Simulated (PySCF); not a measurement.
**BH5SSi: core binding energies at several levels of theory**

Aim: compute the core binding energies of BH5SSi (`BS[SiH3]`) at several levels, and see how far they spread and what each costs.

Programs: PySCF 2.14.0, with density-fitted response routines of our own. Each step states its level of theory. These are calculated values for one molecule in the gas phase, unless marked as measured. Atoms are numbered from 0 throughout.

## 1. The starting structure

8 atoms, charge 0, multiplicity 1; geometry from: GFN2-xTB. The atoms were then displaced at random by about 0.01 Å, so the start is not that level's minimum.

Bonds of the start (Å): B0–S1 1.77, S1–Si2 2.18, B0–H3 1.17, B0–H4 1.14, Si2–H5 1.46, Si2–H6 1.46, Si2–H7 1.43.

## 2. Relaxing the molecule at PBE0-D3(BJ)/def2-SVP

Job settings and geometry (Å):

```
{"job": {"xc": "PBE0", "basis": "def2-SVP", "d3": "d3bj", "grid": 1, "shake": 0.01, "kind": "geom"}, "charge": 0, "multiplicity": 1}
B      1.741460     0.047410     0.311790
S      0.247550     0.188190     1.254880
Si    -1.379430    -0.051470    -0.181490
H      1.704580    -0.104580    -0.850750
H      2.733280     0.171680     0.863310
H     -1.263690     1.029510    -1.156110
H     -1.205200    -1.357980    -0.802420
H     -2.523420     0.058110     0.663810
```

Started as:

```bash
> OMP_NUM_THREADS=1 python probes_run.py task.json out
```

The driver reads the jobs from task.json and runs them one after another.

Log:

```text
step   0  E = -715.02097674  max force = 0.031520
step   1  E = -715.02746130  max force = 0.007106
step   2  E = -715.02763326  max force = 0.002040
step   3  E = -715.02769058  max force = 0.001465
step   4  E = -715.02769783  max force = 0.000528
step   5  E = -715.02769866  max force = 0.000108
optimisation converged
```

Run time: 7.2 s. Hardware: 1 thread of Arm Neoverse V2, shared host; peak memory 0.32 GiB.

The steps of the relaxation:

| step | energy from step 0 (eV) | largest force component (eV/Å) |
| --- | --- | --- |
| 0 | 0.0000 | 1.6208 |
| 1 | -0.1765 | 0.3654 |
| 2 | -0.1811 | 0.1049 |
| 3 | -0.1827 | 0.0753 |
| 4 | -0.1829 | 0.0272 |
| 5 | -0.1829 | 0.0056 |

Close pairs (by a distance rule), those that changed most:

| bond | before (Å) | after (Å) | change (Å) |
| --- | --- | --- | --- |
| Si2–H7 | 1.427 | 1.490 | +0.064 |
| B0–H4 | 1.142 | 1.205 | +0.063 |
| B0–H3 | 1.173 | 1.207 | +0.034 |
| Si2–H6 | 1.457 | 1.491 | +0.034 |
| Si2–H5 | 1.460 | 1.490 | +0.030 |
| S1–Si2 | 2.183 | 2.172 | -0.012 |
| B0–S1 | 1.772 | 1.780 | +0.007 |

The end geometry stands in the next job.

| at the end point | value |
| --- | --- |
| rotational constants (GHz, main isotopes) | 15.485, 4.372, 3.553 |
| dipole moment (D) | 1.19 |

## 3. Core holes by ΔSCF: SCAN, X2C

Job settings and geometry (Å):

```
{"job": {"kind": "xps"}, "charge": 0, "multiplicity": 1}
B      1.804849     0.077803     0.317645
S      0.393976     0.133223     1.400733
Si    -1.198715    -0.138158    -0.050343
H      1.680605    -0.078766    -0.873188
H      2.885537     0.203527     0.835146
H     -1.136187     0.937223    -1.080151
H     -1.069866    -1.473160    -0.700668
H     -2.486206    -0.057275     0.696152
```

Level: delta-SCF UKS SCAN, pcX-2 on the ionised atom, pcseg-1 elsewhere, spin-free X2C.

Log:

```text
ground state, core basis on atom 0 (B), 106 functions
  cycle   1  E = -717.05468791  |g| = 2.11e-01
  cycle   2  E = -717.04853868  |g| = 2.47e-01
  cycle   3  E = -717.07023726  |g| = 3.11e-02
  cycle   4  E = -717.07060123  |g| = 6.50e-03
  cycle   5  E = -717.07061671  |g| = 1.92e-03
  cycle   6  E = -717.07061558  |g| = 7.68e-04
  cycle   7  E = -717.07061667  |g| = 3.87e-04
  E(ground) = -717.11621222 Eh
hole in B 1s of atom 0
  cycle   1  E = -709.43193063  |g| = 1.16e+00
  cycle   2  E = -707.70250682  |g| = 1.92e+00
  cycle   3  E = -709.70669501  |g| = 4.29e-01
  cycle   4  E = -709.72241588  |g| = 4.41e-01
  cycle   5  E = -709.84811720  |g| = 1.10e-01
  cycle   6  E = -709.85704576  |g| = 4.05e-02
  cycle   7  E = -709.85850129  |g| = 1.94e-02
  cycle   8  E = -709.85907100  |g| = 1.62e-02
  cycle   9  E = -709.85952925  |g| = 1.09e-02
  cycle  10  E = -709.85976324  |g| = 4.43e-03
  cycle  11  E = -709.85979656  |g| = 1.55e-03
  cycle  12  E = -709.85980150  |g| = 4.49e-04
  E(ion) = -709.90715568 Eh   <S^2> = 1.0124   hole on atom = 1.000   binding energy = 196.168 eV
ground state, core basis on atom 1 (S), 117 functions
  cycle   1  E = -717.22405346  |g| = 4.04e-01
  cycle   2  E = -717.22403446  |g| = 3.17e-02
  cycle   3  E = -717.22371903  |g| = 4.35e-02
  cycle   4  E = -717.22432311  |g| = 5.97e-03
  cycle   5  E = -717.22432426  |g| = 3.34e-03
  cycle   6  E = -717.22433003  |g| = 1.60e-04
  E(ground) = -717.25472179 Eh
hole in S 1s of atom 1
  cycle   1  E = -624.97939484  |g| = 5.08e+00
  cycle   2  E = -625.30831648  |g| = 2.16e+00
  cycle   3  E = -625.58019920  |g| = 1.05e+00
  cycle   4  E = -626.13235548  |g| = 3.48e-01
  cycle   5  E = -626.19554687  |g| = 1.12e-01
  cycle   6  E = -626.20181156  |g| = 3.20e-02
  cycle   7  E = -626.20222134  |g| = 6.67e-03
  cycle   8  E = -626.20223660  |g| = 4.12e-03
  cycle   9  E = -626.20224775  |g| = 2.98e-04
  E(ion) = -626.22349981 Eh   <S^2> = 0.7513   hole on atom = 1.000   binding energy = 2477.086 eV
hole in S 2p of atom 1
  cycle   1  E = -710.53243412  |g| = 1.52e+00
  cycle   2  E = -710.44824503  |g| = 1.26e+00
  cycle   3  E = -710.93330721  |g| = 2.80e-01
  cycle   4  E = -710.97219652  |g| = 1.13e-01
  cycle   5  E = -710.97859793  |g| = 4.57e-02
  cycle   6  E = -710.97973146  |g| = 1.06e-02
  cycle   7  E = -710.97978770  |g| = 3.18e-03
  cycle   8  E = -710.97979129  |g| = 1.04e-03
  cycle   9  E = -710.97979209  |g| = 1.96e-04
  E(ion) = -711.01684339 Eh   <S^2> = 0.7545   hole on atom = 1.001   binding energy = 169.741 eV
  2p3/2 = 169.256 eV   2p1/2 = 170.484 eV
ground state, core basis on atom 2 (Si), 117 functions
  cycle   1  E = -717.17164577  |g| = 2.88e-01
  cycle   2  E = -717.17123602  |g| = 5.45e-02
  cycle   3  E = -717.16993214  |g| = 7.74e-02
  cycle   4  E = -717.17195628  |g| = 1.07e-02
  cycle   5  E = -717.17198397  |g| = 6.79e-04
  cycle   6  E = -717.17198294  |g| = 1.70e-04
  E(ground) = -717.17429901 Eh
hole in Si 1s of atom 2
  cycle   1  E = -648.21480865  |g| = 4.35e+00
  cycle   2  E = -648.09452263  |g| = 2.21e+00
  cycle   3  E = -648.70715054  |g| = 8.79e-01
  cycle   4  E = -649.18325456  |g| = 3.60e-01
  cycle   5  E = -649.27201280  |g| = 7.86e-02
  cycle   6  E = -649.27544593  |g| = 3.10e-02
  cycle   7  E = -649.27603348  |g| = 1.34e-02
  cycle   8  E = -649.27613766  |g| = 4.47e-03
  cycle   9  E = -649.27615233  |g| = 1.34e-03
  cycle  10  E = -649.27615321  |g| = 2.64e-04
  E(ion) = -649.28746146 Eh   <S^2> = 0.7528   hole on atom = 1.000   binding energy = 1847.295 eV
hole in Si 2p of atom 2
  cycle   1  E = -712.87354901  |g| = 1.23e+00
  cycle   2  E = -712.56387604  |g| = 1.21e+00
  cycle   3  E = -713.10569916  |g| = 3.50e-01
  cycle   4  E = -713.19118362  |g| = 1.13e-01
  cycle   5  E = -713.19981437  |g| = 2.82e-02
  cycle   6  E = -713.20031835  |g| = 1.04e-02
  cycle   7  E = -713.20037912  |g| = 4.58e-03
  cycle   8  E = -713.20039411  |g| = 1.08e-03
  cycle   9  E = -713.20039443  |g| = 2.85e-04
  E(ion) = -713.21490911 Eh   <S^2> = 0.7531   hole on atom = 1.002   binding energy = 107.740 eV
  2p3/2 = 107.495 eV   2p1/2 = 108.120 eV
```

Wall time 9.8 s (1 thread of Arm Neoverse V2, shared host); peak memory 0.39 GiB.

Binding energies by hole, beside the orbital energy of the ground state; the difference holds orbital relaxation and, for a density functional, its self-interaction error:

| hole | stands for | environment | ΔSCF (eV; 2p as the shell's mean) | −ε (eV) | ⟨S²⟩ |
| --- | --- | --- | --- | --- | --- |
| B1s on B0 | B0 | boron bonded to S, 2 H | 196.17 (doubtful) | 180.9 | 1.012 |
| S1s on S1 | S1 | sulfur bonded to B, Si | 2477.09 | 2415.1 | 0.751 |
| S2p on S1 | S1 | sulfur bonded to B, Si | 169.67 | 158.3 | 0.754 |
| Si1s on Si2 | Si2 | silicon bonded to S, 3 H | 1847.29 | 1794.2 | 0.753 |
| Si2p on Si2 | Si2 | silicon bonded to S, 3 H | 107.70 | 97.0 | 0.753 |

Doubtful: the ion did not converge, its hole moved, or its ⟨S²⟩ is well above 0.75.

With the spin-orbit splitting: S1 2p3/2 169.26, 2p1/2 170.48 eV; Si2 2p3/2 107.50, 2p1/2 108.12 eV. The table gives each 2p level as the mean over the whole 2p shell (two parts 2p3/2, one part 2p1/2), which differs a little from the single hole in the log.

## 4. Core-electron binding energies: B3LYP, X2C

Same as in step 3 but for these lines:

```diff
@@ -1,2 +1,2 @@
-{"job": {"kind": "xps"}, "charge": 0, "multiplicity": 1}
+{"job": {"kind": "xps", "xc": "B3LYP"}, "charge": 0, "multiplicity": 1}
 B      1.804849     0.077803     0.317645
```

With the program's defaults for keys left out, this is: delta-SCF UKS B3LYP, pcX-2 on the ionised atom, pcseg-1 elsewhere, spin-free X2C.

Log:

```text
ground state, core basis on atom 0 (B), 106 functions
  cycle   1  E = -717.10889954  |g| = 1.96e-01
  cycle   2  E = -717.10885700  |g| = 1.96e-01
  cycle   3  E = -717.12252466  |g| = 2.33e-02
  cycle   4  E = -717.12270074  |g| = 8.48e-03
  cycle   5  E = -717.12272336  |g| = 3.53e-03
  cycle   6  E = -717.12272688  |g| = 2.61e-04
  E(ground) = -717.12240157 Eh
hole in B 1s of atom 0
  cycle   1  E = -709.47029593  |g| = 1.16e+00
  cycle   2  E = -708.04724060  |g| = 1.86e+00
  cycle   3  E = -709.78060434  |g| = 4.03e-01
  cycle   4  E = -709.82697228  |g| = 3.34e-01
  cycle   5  E = -709.89880282  |g| = 5.10e-02
  cycle   6  E = -709.90087579  |g| = 1.84e-02
  cycle   7  E = -709.90125759  |g| = 8.54e-03
  cycle   8  E = -709.90148892  |g| = 5.41e-03
  cycle   9  E = -709.90180199  |g| = 2.76e-03
  cycle  10  E = -709.90183595  |g| = 1.75e-03
  cycle  11  E = -709.90183813  |g| = 2.65e-04
  E(ion) = -709.90150543 Eh   <S^2> = 0.8665   hole on atom = 1.000   binding energy = 196.491 eV
ground state, core basis on atom 1 (S), 117 functions
  cycle   1  E = -717.26276378  |g| = 2.21e-01
  cycle   2  E = -717.26287907  |g| = 3.34e-02
  cycle   3  E = -717.26290974  |g| = 1.87e-02
  cycle   4  E = -717.26296691  |g| = 4.10e-03
  cycle   5  E = -717.26297235  |g| = 1.15e-03
  cycle   6  E = -717.26297203  |g| = 7.53e-05
  E(ground) = -717.26281829 Eh
hole in S 1s of atom 1
  cycle   1  E = -625.10090610  |g| = 5.14e+00
  cycle   2  E = -625.51638292  |g| = 2.14e+00
  cycle   3  E = -625.98995082  |g| = 8.02e-01
  cycle   4  E = -626.27184561  |g| = 2.63e-01
  cycle   5  E = -626.30982529  |g| = 5.52e-02
  cycle   6  E = -626.31135909  |g| = 1.50e-02
  cycle   7  E = -626.31147380  |g| = 1.92e-03
  cycle   8  E = -626.31147621  |g| = 5.68e-04
  cycle   9  E = -626.31147581  |g| = 6.45e-05
  E(ion) = -626.31133124 Eh   <S^2> = 0.7515   hole on atom = 1.000   binding energy = 2474.916 eV
hole in S 2p of atom 1
  cycle   1  E = -710.60078124  |g| = 1.52e+00
  cycle   2  E = -710.59347766  |g| = 1.20e+00
  cycle   3  E = -711.01713287  |g| = 1.73e-01
  cycle   4  E = -711.03235844  |g| = 8.04e-02
  cycle   5  E = -711.03586767  |g| = 2.06e-02
  cycle   6  E = -711.03610206  |g| = 1.47e-03
  cycle   7  E = -711.03610146  |g| = 8.52e-04
  cycle   8  E = -711.03610297  |g| = 1.32e-04
  E(ion) = -711.03603381 Eh   <S^2> = 0.7526   hole on atom = 1.001   binding energy = 169.439 eV
  2p3/2 = 168.977 eV   2p1/2 = 170.198 eV
ground state, core basis on atom 2 (Si), 117 functions
  cycle   1  E = -717.19456002  |g| = 1.64e-01
  cycle   2  E = -717.19464041  |g| = 3.57e-02
  cycle   3  E = -717.19467696  |g| = 2.16e-02
  cycle   4  E = -717.19476749  |g| = 5.41e-03
  cycle   5  E = -717.19477971  |g| = 7.47e-04
  cycle   6  E = -717.19477844  |g| = 9.85e-05
  E(ground) = -717.19470323 Eh
hole in Si 1s of atom 2
  cycle   1  E = -648.27660374  |g| = 4.39e+00
  cycle   2  E = -648.44751625  |g| = 2.08e+00
  cycle   3  E = -649.02800303  |g| = 7.14e-01
  cycle   4  E = -649.30015496  |g| = 2.88e-01
  cycle   5  E = -649.35710143  |g| = 4.83e-02
  cycle   6  E = -649.35842842  |g| = 1.86e-02
  cycle   7  E = -649.35865816  |g| = 5.73e-03
  cycle   8  E = -649.35867863  |g| = 1.00e-03
  cycle   9  E = -649.35867956  |g| = 2.46e-04
  E(ion) = -649.35859003 Eh   <S^2> = 0.7520   hole on atom = 1.000   binding energy = 1845.915 eV
hole in Si 2p of atom 2
  cycle   1  E = -712.90525859  |g| = 1.22e+00
  cycle   2  E = -712.79649780  |g| = 1.08e+00
  cycle   3  E = -713.19322862  |g| = 2.45e-01
  cycle   4  E = -713.23339010  |g| = 7.59e-02
  cycle   5  E = -713.23728531  |g| = 1.69e-02
  cycle   6  E = -713.23747268  |g| = 4.56e-03
  cycle   7  E = -713.23748558  |g| = 1.11e-03
  cycle   8  E = -713.23748779  |g| = 4.55e-04
  E(ion) = -713.23745068 Eh   <S^2> = 0.7533   hole on atom = 1.002   binding energy = 107.682 eV
  2p3/2 = 107.434 eV   2p1/2 = 108.054 eV
```

It took 11 s on 1 thread of Arm Neoverse V2, shared host; peak memory 0.43 GiB.

Binding energies by hole, beside the orbital energy of the ground state; the difference holds orbital relaxation and, for a density functional, its self-interaction error:

| hole | stands for | environment | ΔSCF (eV; 2p as the shell's mean) | −ε (eV) | ⟨S²⟩ |
| --- | --- | --- | --- | --- | --- |
| B1s on B0 | B0 | boron bonded to S, 2 H | 196.49 (doubtful) | 184.5 | 0.867 |
| S1s on S1 | S1 | sulfur bonded to B, Si | 2474.92 | 2425.3 | 0.752 |
| S2p on S1 | S1 | sulfur bonded to B, Si | 169.38 | 160.5 | 0.753 |
| Si1s on Si2 | Si2 | silicon bonded to S, 3 H | 1845.91 | 1803.7 | 0.752 |
| Si2p on Si2 | Si2 | silicon bonded to S, 3 H | 107.64 | 99.6 | 0.753 |

Doubtful: the ion did not converge, its hole moved, or its ⟨S²⟩ is well above 0.75.

With the spin-orbit splitting: S1 2p3/2 168.98, 2p1/2 170.20 eV; Si2 2p3/2 107.43, 2p1/2 108.05 eV. The table gives each 2p level as the mean over the whole 2p shell (two parts 2p3/2, one part 2p1/2), which differs a little from the single hole in the log.

## 5. Core-electron binding energies: PBE0, X2C

Same as in step 4 but for these lines:

```diff
@@ -1,2 +1,2 @@
-{"job": {"kind": "xps", "xc": "B3LYP"}, "charge": 0, "multiplicity": 1}
+{"job": {"kind": "xps", "xc": "PBE0"}, "charge": 0, "multiplicity": 1}
 B      1.804849     0.077803     0.317645
```

Method: delta-SCF UKS PBE0, pcX-2 on the ionised atom, pcseg-1 elsewhere, spin-free X2C.

Log:

```text
ground state, core basis on atom 0 (B), 106 functions
  cycle   1  E = -716.75442475  |g| = 1.76e-01
  cycle   2  E = -716.75591785  |g| = 1.65e-01
  cycle   3  E = -716.76568148  |g| = 1.86e-02
  cycle   4  E = -716.76578773  |g| = 8.14e-03
  cycle   5  E = -716.76580981  |g| = 2.24e-03
  cycle   6  E = -716.76581169  |g| = 1.95e-04
  E(ground) = -716.76543223 Eh
hole in B 1s of atom 0
  cycle   1  E = -709.13693338  |g| = 1.16e+00
  cycle   2  E = -707.95369128  |g| = 1.70e+00
  cycle   3  E = -709.43494103  |g| = 4.21e-01
  cycle   4  E = -709.51959740  |g| = 2.65e-01
  cycle   5  E = -709.56512347  |g| = 4.50e-02
  cycle   6  E = -709.56696532  |g| = 1.89e-02
  cycle   7  E = -709.56753930  |g| = 1.14e-02
  cycle   8  E = -709.56810570  |g| = 8.33e-03
  cycle   9  E = -709.56885612  |g| = 6.24e-03
  cycle  10  E = -709.56886990  |g| = 3.54e-03
  cycle  11  E = -709.56888099  |g| = 5.31e-04
  cycle  12  E = -709.56888266  |g| = 9.60e-05
  E(ion) = -709.56850458 Eh   <S^2> = 0.9611   hole on atom = 1.000   binding energy = 195.838 eV
ground state, core basis on atom 1 (S), 117 functions
  cycle   1  E = -716.90697003  |g| = 2.76e-01
  cycle   2  E = -716.90705258  |g| = 2.63e-02
  cycle   3  E = -716.90705528  |g| = 1.79e-02
  cycle   4  E = -716.90711129  |g| = 4.61e-03
  cycle   5  E = -716.90711803  |g| = 8.14e-04
  cycle   6  E = -716.90711821  |g| = 3.78e-05
  E(ground) = -716.90702682 Eh
hole in S 1s of atom 1
  cycle   1  E = -624.76632231  |g| = 5.13e+00
  cycle   2  E = -625.28774541  |g| = 2.01e+00
  cycle   3  E = -625.74754258  |g| = 6.83e-01
  cycle   4  E = -625.95033343  |g| = 2.18e-01
  cycle   5  E = -625.97653998  |g| = 4.21e-02
  cycle   6  E = -625.97742972  |g| = 1.07e-02
  cycle   7  E = -625.97748826  |g| = 1.40e-03
  cycle   8  E = -625.97748897  |g| = 4.69e-04
  E(ion) = -625.97738956 Eh   <S^2> = 0.7516   hole on atom = 1.000   binding energy = 2474.321 eV
hole in S 2p of atom 1
  cycle   1  E = -710.25040754  |g| = 1.51e+00
  cycle   2  E = -710.30671014  |g| = 1.12e+00
  cycle   3  E = -710.67112052  |g| = 1.52e-01
  cycle   4  E = -710.68317308  |g| = 6.88e-02
  cycle   5  E = -710.68574270  |g| = 1.69e-02
  cycle   6  E = -710.68589809  |g| = 1.37e-03
  cycle   7  E = -710.68589811  |g| = 7.70e-04
  cycle   8  E = -710.68589874  |g| = 1.58e-04
  E(ion) = -710.68586644 Eh   <S^2> = 0.7531   hole on atom = 1.001   binding energy = 169.286 eV
  2p3/2 = 168.826 eV   2p1/2 = 170.043 eV
ground state, core basis on atom 2 (Si), 117 functions
  cycle   1  E = -716.83717213  |g| = 2.08e-01
  cycle   2  E = -716.83722931  |g| = 2.68e-02
  cycle   3  E = -716.83724206  |g| = 1.99e-02
  cycle   4  E = -716.83733443  |g| = 2.80e-03
  cycle   5  E = -716.83733780  |g| = 2.14e-04
  E(ground) = -716.83716059 Eh
hole in Si 1s of atom 2
  cycle   1  E = -647.95017984  |g| = 4.38e+00
  cycle   2  E = -648.27279985  |g| = 1.94e+00
  cycle   3  E = -648.78504540  |g| = 6.23e-01
  cycle   4  E = -648.99167577  |g| = 2.39e-01
  cycle   5  E = -649.03111952  |g| = 3.54e-02
  cycle   6  E = -649.03184540  |g| = 1.25e-02
  cycle   7  E = -649.03194977  |g| = 3.82e-03
  cycle   8  E = -649.03195866  |g| = 7.22e-04
  cycle   9  E = -649.03195837  |g| = 2.32e-04
  E(ion) = -649.03176725 Eh   <S^2> = 0.7521   hole on atom = 1.000   binding energy = 1845.079 eV
hole in Si 2p of atom 2
  cycle   1  E = -712.56067886  |g| = 1.22e+00
  cycle   2  E = -712.52728744  |g| = 9.85e-01
  cycle   3  E = -712.85717892  |g| = 2.18e-01
  cycle   4  E = -712.88910885  |g| = 6.33e-02
  cycle   5  E = -712.89184028  |g| = 1.27e-02
  cycle   6  E = -712.89194699  |g| = 3.39e-03
  cycle   7  E = -712.89195456  |g| = 1.04e-03
  cycle   8  E = -712.89195515  |g| = 4.44e-04
  E(ion) = -712.89180937 Eh   <S^2> = 0.7542   hole on atom = 1.002   binding energy = 107.358 eV
  2p3/2 = 107.112 eV   2p1/2 = 107.730 eV
```

Run time: 10 s. Hardware: 1 thread of Arm Neoverse V2, shared host; peak memory 0.43 GiB.

The holes in one table. −ε is the ground-state orbital energy:

| hole | stands for | environment | ΔSCF (eV; 2p as the shell's mean) | −ε (eV) | ⟨S²⟩ |
| --- | --- | --- | --- | --- | --- |
| B1s on B0 | B0 | boron bonded to S, 2 H | 195.84 (doubtful) | 185.5 | 0.961 |
| S1s on S1 | S1 | sulfur bonded to B, Si | 2474.32 | 2430.0 | 0.752 |
| S2p on S1 | S1 | sulfur bonded to B, Si | 169.23 | 161.7 | 0.753 |
| Si1s on Si2 | Si2 | silicon bonded to S, 3 H | 1845.08 | 1807.5 | 0.752 |
| Si2p on Si2 | Si2 | silicon bonded to S, 3 H | 107.32 | 100.3 | 0.754 |

Doubtful: the ion did not converge, its hole moved, or its ⟨S²⟩ is well above 0.75.

With the spin-orbit splitting: S1 2p3/2 168.83, 2p1/2 170.04 eV; Si2 2p3/2 107.11, 2p1/2 107.73 eV. The table gives each 2p level as the mean over the whole 2p shell (two parts 2p3/2, one part 2p1/2), which differs a little from the single hole in the log.

(Part 1 of 3 ends here.)
